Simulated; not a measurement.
The gradient vanishes at this geometry of SiF4.

```xyz
5

Si     0.0000     0.0000     0.0000
F      1.2786     0.0000    -0.9041
F      0.0000     1.2786     0.9042
F     -1.2786     0.0000    -0.9041
F      0.0000    -1.2786     0.9042
```
Charge 0, spin multiplicity 1.

Problem. A frequency calculation with frozen-core MP2/def2-TZVP, restricted as run follows. What does it show?

Solution. Minimum. Harmonic wavenumbers (cm⁻¹): 261, 261, 385, 385, 385, 796 (the lowest ones).
